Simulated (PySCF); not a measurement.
The same groups moved round the core (propene methyl). Gas-phase values, no solvent. One relaxed conformer stands for each flexible species; it need not be the lowest. Strings in code marks are SMILES.

The vertical ionisation energy (Delta-SCF) from two functionals at the same geometries (PBE0-D3(BJ)/def2-TZVP), both in PySCF: PBE-D3(BJ)/def2-TZVP and B3LYP-D3(BJ)/def2-TZVP. B3LYP has the VWN-RPA correlation part, as in Gaussian. Delta-SCF ions had no search for a lower state. 

```json
[
 {"species": "`CC(=C)C`", "PBE-D3(BJ)/def2-TZVP (eV)": "9.20"},
 {"species": "`C=CCC` (C–C–C–C torsion 120°)", "PBE-D3(BJ)/def2-TZVP (eV)": "9.58"},
 {"species": "`C/C=C/C`", "PBE-D3(BJ)/def2-TZVP (eV)": "9.02"}
]
```

### Question
What does B3LYP-D3(BJ)/def2-TZVP give for each?

### Answer

- `CC(=C)C`: 9.26
- `C=CCC` (C–C–C–C torsion 120°): 9.64
- `C/C=C/C`: 9.10
Over these rows, drawn at random from the members with no instability flagged (it was tested for open shells, ions and some series alone), PBE minus B3LYP-D3(BJ): mean -0.07 eV, from -0.09 eV to -0.06 eV.
